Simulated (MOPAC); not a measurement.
**C4H6F+ (SMILES C=C[C+](C)F): RM1(7 orbitals) (active occupied 6, ci CIS, root 1)**

Aim: the energy difference between two shapes of C4H6F+ at RM1(7 orbitals) (active occupied 6, ci CIS, root 1), from 2 runs. 

The results are computed with MOPAC 23.2.5.

**1. The molecule**

C4H6F+ has 11 atoms, charge +1, and is taken as a singlet. As SMILES, `C=C[C+](C)F`. The shape is that of a GFN2-xTB optimisation. This is one conformer, not always the lowest.

Bond lengths: C1–C2 1.354 Å, C2–C3 1.414 Å, C3–C4 1.443 Å, C3–F5 1.295 Å, C1–H6 1.083 Å, C1–H7 1.080 Å, C2–H8 1.082 Å, C4–H9 1.098 Å, C4–H10 1.098 Å, C4–H11 1.089 Å. Some angles: C1–C2–C3 122.3°, C2–C3–C4 125.2°, C2–C3–F5 117.8°, C4–C3–F5 117.0°, C1–C2–H8 120.9°, C3–C2–H8 116.8°, C2–C1–H6 122.0°, C2–C1–H7 121.2°, C3–C4–H9 110.5°, C3–C4–H10 110.6°.

**2. The excited states at RM1(7 orbitals) (active occupied 6, ci CIS, root 1)**

input.mop

```
RM1 MECI C.I.=(7,6) CHARGE=1 CIS 1SCF SINGLET AUX(PRECISION=6) T=10M THREADS=1

C=C[C+](C)F
C     -1.232300 +1     1.483170 +1     0.659850 +1
C     -0.809540 +1     0.257620 +1     0.268570 +1
C      0.523790 +1     0.009830 +1    -0.131630 +1
C      1.040320 +1    -1.267520 +1    -0.558990 +1
F      1.353220 +1     1.004280 +1    -0.118320 +1
H     -0.569320 +1     2.338560 +1     0.684950 +1
H     -2.255350 +1     1.651790 +1     0.962140 +1
H     -1.488710 +1    -0.584990 +1     0.248970 +1
H      0.469890 +1    -1.644130 +1    -1.417970 +1
H      0.868570 +1    -2.030300 +1     0.211280 +1
H      2.099430 +1    -1.218330 +1    -0.808840 +1
```

Command:

```bash
$ mopac input.mop
```

input.out:

```text
MOPAC v23.2.5
RM1 CALCULATION RESULTS
[...]
           Empirical Formula: C4 H6 F  =    11 atoms
      MOLECULAR POINT GROUP   :   Cs
[...]
     SCF FIELD WAS ACHIEVED
[...]
          FINAL HEAT OF FORMATION =        156.19017 KCAL/MOL =     653.49967 KJ/MOL
          COSMO AREA              =        114.96 SQUARE ANGSTROMS
          COSMO VOLUME            =         99.88 CUBIC ANGSTROMS
          IONIZATION POTENTIAL    =         16.907780 EV          STATE:   1 SINGLET A'
          HOMO LUMO ENERGIES (EV) =        -16.908 -7.261
          NO. OF FILLED LEVELS    =         14
          MOLECULAR WEIGHT        =         73.0898         POINT GROUP:  Cs
[...]
                             CARTESIAN COORDINATES
   1    C       -1.232300000     1.483170000     0.659850000
   2    C       -0.809540000     0.257620000     0.268570000
   3    C        0.523790000     0.009830000    -0.131630000
   4    C        1.040320000    -1.267520000    -0.558990000
   5    F        1.353220000     1.004280000    -0.118320000
   6    H       -0.569320000     2.338560000     0.684950000
   7    H       -2.255350000     1.651790000     0.962140000
   8    H       -1.488710000    -0.584990000     0.248970000
   9    H        0.469890000    -1.644130000    -1.417970000
  10    H        0.868570000    -2.030300000     0.211280000
  11    H        2.099430000    -1.218330000    -0.808840000
           Empirical Formula: C4 H6 F  =    11 atoms
[...]
              NET ATOMIC CHARGES AND DIPOLE CONTRIBUTIONS
  ATOM NO.   TYPE          CHARGE      No. of ELECS.   s-Pop       p-Pop
    1          C           0.213259        3.7867     1.21653     2.57021
    2          C          -0.395802        4.3958     1.19529     3.20051
    3          C           0.588193        3.4118     1.20952     2.20229
    4          C          -0.347792        4.3478     1.16170     3.18609
    5          F          -0.085928        7.0859     1.90271     5.18322
    6          H           0.129598        0.8704     0.87040
    7          H           0.145872        0.8541     0.85413
    8          H           0.201723        0.7983     0.79828
    9          H           0.189312        0.8107     0.81069
   10          H           0.188676        0.8113     0.81132
   11          H           0.172890        0.8271     0.82711
 DIPOLE           X         Y         Z       TOTAL
 POINT-CHG.    -2.213    -1.077     0.316     2.482
 HYBRID         0.144     0.173     0.001     0.225
 SUM           -2.069    -0.904     0.317     2.280
[...]
 * JOB ENDED NORMALLY *
[...]
```

It took 0.04 s on 1 thread of Arm Neoverse N1, shared host.

The roots found:

| excited state | energy (eV) | label |
| --- | --- | --- |
| 1 | 2.483 | triplet |
| 2 | 4.297 | singlet |
| 3 | 4.568 | triplet |
| 4 | 4.749 | singlet |
| 5 | 5.487 | triplet |
| 6 | 5.652 | singlet |
| 7 | 6.064 | triplet |
| 8 | 6.072 | triplet |
| 9 | 6.177 | singlet |
| 10 | 6.777 | singlet |
| 11 | 7.259 | triplet |
| 12 | 7.402 | singlet |

**3. The distorted shape at the same level**

calc.mop

```
RM1 CHARGE=1 MECI 1SCF C.I.=(7,6) CIS AUX(PRECISION=9) THREADS=1
RM1 excited
C=C[C+](C)F
C     -1.225425 +1     1.472502 +1     0.680232 +1
C     -0.765020 +1     0.291766 +1     0.261437 +1
C      0.551110 +1     0.044649 +1    -0.144658 +1
C      1.043726 +1    -1.245580 +1    -0.579111 +1
F      1.370540 +1     1.006878 +1    -0.100185 +1
H     -0.583063 +1     2.372270 +1     0.681588 +1
H     -2.258977 +1     1.646220 +1     0.967331 +1
H     -1.480002 +1    -0.598852 +1     0.243227 +1
H      0.486452 +1    -1.654025 +1    -1.388859 +1
H      0.860134 +1    -2.030266 +1     0.193400 +1
H      2.098541 +1    -1.205928 +1    -0.834976 +1
```

Command:

```bash
$ mopac calc.mop
```

calc.out:

```text
MOPAC v23.2.5
RM1 CALCULATION RESULTS
[...]
           Empirical Formula: C4 H6 F  =    11 atoms
      MOLECULAR POINT GROUP   :   Cs
[...]
     SCF FIELD WAS ACHIEVED
[...]
          FINAL HEAT OF FORMATION =        159.39039 KCAL/MOL =     666.88937 KJ/MOL
          COSMO AREA              =        114.81 SQUARE ANGSTROMS
          COSMO VOLUME            =         99.72 CUBIC ANGSTROMS
          IONIZATION POTENTIAL    =         16.960764 EV          STATE:   1 SINGLET A'
          HOMO LUMO ENERGIES (EV) =        -16.961 -7.179
          NO. OF FILLED LEVELS    =         14
          MOLECULAR WEIGHT        =         73.0898         POINT GROUP:  Cs
[...]
                             CARTESIAN COORDINATES
   1    C       -1.225425000     1.472502000     0.680232000
   2    C       -0.765020000     0.291766000     0.261437000
   3    C        0.551110000     0.044649000    -0.144658000
   4    C        1.043726000    -1.245580000    -0.579111000
   5    F        1.370540000     1.006878000    -0.100185000
   6    H       -0.583063000     2.372270000     0.681588000
   7    H       -2.258977000     1.646220000     0.967331000
   8    H       -1.480002000    -0.598852000     0.243227000
   9    H        0.486452000    -1.654025000    -1.388859000
  10    H        0.860134000    -2.030266000     0.193400000
  11    H        2.098541000    -1.205928000    -0.834976000
           Empirical Formula: C4 H6 F  =    11 atoms
[...]
              NET ATOMIC CHARGES AND DIPOLE CONTRIBUTIONS
  ATOM NO.   TYPE          CHARGE      No. of ELECS.   s-Pop       p-Pop
    1          C           0.208245        3.7918     1.21453     2.57722
    2          C          -0.422801        4.4228     1.19655     3.22625
    3          C           0.604316        3.3957     1.19597     2.19971
    4          C          -0.354346        4.3543     1.15906     3.19529
    5          F          -0.070711        7.0707     1.89122     5.17949
    6          H           0.127626        0.8724     0.87237
    7          H           0.148354        0.8516     0.85165
    8          H           0.211287        0.7887     0.78871
    9          H           0.184001        0.8160     0.81600
   10          H           0.193090        0.8069     0.80691
   11          H           0.170939        0.8291     0.82906
 DIPOLE           X         Y         Z       TOTAL
 POINT-CHG.    -2.174    -1.132     0.332     2.473
 HYBRID         0.141     0.175     0.003     0.225
 SUM           -2.032    -0.957     0.335     2.271
[...]
 * JOB ENDED NORMALLY *
[...]
```

Run time: 0.04 s. Hardware: 1 thread of Arm Neoverse N1, shared host.

The roots found:

| excited state | energy (eV) | label |
| --- | --- | --- |
| 1 | 2.615 | triplet |
| 2 | 4.393 | singlet |
| 3 | 4.421 | triplet |
| 4 | 4.585 | singlet |
| 5 | 5.411 | triplet |
| 6 | 5.576 | singlet |
| 7 | 5.992 | triplet |
| 8 | 6.265 | triplet |
| 9 | 6.354 | singlet |
| 10 | 6.725 | singlet |
| 11 | 7.319 | triplet |
| 12 | 7.461 | singlet |

**4. Summary of results**

Level: RM1(7 orbitals) (active occupied 6, ci CIS, root 1).

| quantity | value |
| --- | --- |
| first shape: HOMO energy | -16.91 eV |
| first shape: LUMO energy | -7.26 eV |
| first shape: HOMO–LUMO gap | 9.65 eV |
| first shape: heat of formation | 156.2 kcal/mol |
| first shape: lowest excitation energy within this active space | 2.48 eV |
| distorted shape: HOMO energy | -16.96 eV |
| distorted shape: LUMO energy | -7.18 eV |
| distorted shape: HOMO–LUMO gap | 9.78 eV |
| distorted shape: heat of formation | 159.4 kcal/mol |
| distorted shape: lowest excitation energy within this active space | 2.62 eV |
| energy change with the atoms displaced | 0.139 eV |

In words: With the atoms displaced the energy rises by 0.14 eV (3.2 kcal/mol). The first shape isn't relaxed at this level, so the change isn't measured from a minimum.
